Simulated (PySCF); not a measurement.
## EPR parameters of C5H7O

Compound: C₅H₇O (doublet state).
SMILES with atom numbers: `[CH:1]1[CH2:2][C:3]2([CH2:4][CH2:5]2)[O:6]1` (hydrogens: H7 on C1; H8, H9 on C2; H10, H11 on C4; H12, H13 on C5)

Theory: UKS B3LYP, pcH-1 on C H O, non-relativistic, mean-field spin-orbit, GIAO (PySCF 2.14.0). Geometry: GFN2-xTB; no solvent, vibrations or thermal averaging. Couplings are sensitive to structure, and on GFN2-xTB geometries they can be far from those on DFT ones. No stability test was run, so a lower SCF solution isn't excluded.

```
g1, g2, g3        : 2.00207, 2.00360, 2.00468
g_iso             : 2.00345
Form of g         : rhombic: the two nearest values differ by 41 % of g3 − g1
⟨S²⟩              : 0.7534 (exact 0.7500)
α and β electrons : 23, 22
Basis functions   : 220
```

Isotropic coupling and dipolar principal values T1 to T3, in 10⁻⁴ cm⁻¹ (1 × 10⁻⁴ cm⁻¹ = 2.998 MHz):

```json
{"atom": "C1", "isotope": "13C", "a_iso": "67.3", "T1": "-24.5", "T2": "-24.1", "T3": "48.6", "Mulliken spin population": "0.86"}
{"atom": "C2", "isotope": "13C", "a_iso": "-5.4", "T1": "-1.1", "T2": "-0.3", "T3": "1.3", "Mulliken spin population": "-0.05"}
{"atom": "C3", "isotope": "13C", "a_iso": "0.1", "T1": "-0.6", "T2": "-0.5", "T3": "1.1", "Mulliken spin population": "-0.01"}
{"atom": "C4", "isotope": "13C", "a_iso": "3.4", "T1": "-0.5", "T2": "-0.4", "T3": "0.9", "Mulliken spin population": "0.01"}
{"atom": "C5", "isotope": "13C", "a_iso": "0.2", "T1": "-0.2", "T2": "-0.2", "T3": "0.3", "Mulliken spin population": "0.00"}
{"atom": "O6", "isotope": "17O", "a_iso": "-9.6", "T1": "-24.4", "T2": "11.7", "T3": "12.7", "Mulliken spin population": "0.15"}
{"atom": "H7", "isotope": "1H", "a_iso": "-2.3", "T1": "-11.0", "T2": "-0.8", "T3": "11.9", "Mulliken spin population": "-0.02"}
{"atom": "H8", "isotope": "1H", "a_iso": "24.5", "T1": "-1.8", "T2": "-1.5", "T3": "3.3", "Mulliken spin population": "0.03"}
{"atom": "H9", "isotope": "1H", "a_iso": "26.4", "T1": "-1.4", "T2": "-0.9", "T3": "2.3", "Mulliken spin population": "0.04"}
{"atom": "H10", "isotope": "1H", "a_iso": "-0.2", "T1": "-0.5", "T2": "-0.4", "T3": "0.9", "Mulliken spin population": "0.00"}
{"atom": "H11", "isotope": "1H", "a_iso": "-0.4", "T1": "-0.6", "T2": "-0.5", "T3": "1.1", "Mulliken spin population": "0.00"}
{"atom": "H12", "isotope": "1H", "a_iso": "-0.1", "T1": "-0.5", "T2": "-0.5", "T3": "1.1", "Mulliken spin population": "0.00"}
{"atom": "H13", "isotope": "1H", "a_iso": "0.2", "T1": "-0.4", "T2": "-0.4", "T3": "0.8", "Mulliken spin population": "0.00"}
```

Largest spin populations (Mulliken): C1 (+0.86) and O6 (+0.15). The angles at C1 add up to 345.4°, so it is pyramidal.

Under fast tumbling the dipolar parts average out, and these isotropic splittings remain: 2 × 1H (H8/H9, I = 1/2, 3 lines) with 2.72 mT and 1 × 1H (H7, I = 1/2, 2 lines) with 0.24 mT.

Nuclei that the bonding pattern makes equivalent are averaged, as if the motion that swaps them (rotation, inversion, ring flip) were fast.

The 13C coupling of C1 (201.9 MHz) shows only in satellite lines or after enrichment, since that isotope makes up about 1.07 % of natural carbon.

The 17O coupling of O6 (-28.9 MHz) shows only in satellite lines or after enrichment, since that isotope makes up about 0.038 % of natural oxygen.

Run time: the PySCF run behind this (13 atoms in its input) needed 37 s of wall time on one thread of Arm Neoverse V1, with a peak memory of 0.8 GiB. The host was shared, so the time is rough.
